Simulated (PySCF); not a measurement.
Gas-phase reaction: 4 Al(CH₃)₂F → Al₂H₆ + 2 AlF₂ + 2 C₄H₈ (1-butene) + 2 H

Energies from PySCF, thermal terms from the rigid-rotor harmonic-oscillator model, ideal gas at 1 bar. † marks an energy on the PBE0/def2-TZVP geometry and frequencies; other levels use their own. Open shells (unrestricted): AlF₂ (multiplicity 2), H (multiplicity 2); the rest are closed-shell singlets. B3LYP is the form with VWN-RPA correlation. Al(CH₃)₂F, Al₂H₆: computed as isolated molecules; such fragments, hydroxides, amides, oligomers or adducts are transient or little studied in the gas.

PBE0/def2-TZVP gives ΔH°(298 K) = 1093 kJ.

Q: What do B3LYP/def2-TZVP†, PBE0/def2-SVP†, PBE0/def2-QZVP† give?

A: B3LYP/def2-TZVP†: 1098 kJ; PBE0/def2-SVP†: 1102 kJ; PBE0/def2-QZVP†: 1100 kJ. For scale, ΔH°(298 K) is 1093 kJ at this level, 1144 kJ at ωB97M-V/def2-TZVP†, and runs from 878 to 1156 kJ over the 18 levels computed († marks an energy on the PBE0/def2-TZVP geometry).
